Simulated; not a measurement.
A geometry relaxed with PBE0-D3(BJ)/def2-TZVP, charge 0, multiplicity 1:

```xyz
11

H      2.2044    -0.3600    -0.0537
H      1.4061     1.1930     0.1954
C      1.2932     0.1125     0.3179
H     -1.1718     1.3258    -0.0568
Cl    -2.6380    -0.3514    -0.7803
C     -1.1931     0.2446     0.0827
H     -0.0123    -1.4888    -0.3114
C      0.0723    -0.4047    -0.4259
H     -1.3537     0.0333     1.1404
H      1.2248    -0.0957     1.3890
H      0.1679    -0.2085    -1.4973
```

Problem. Write the SMILES of this molecule.

Solution. `CCCCl`
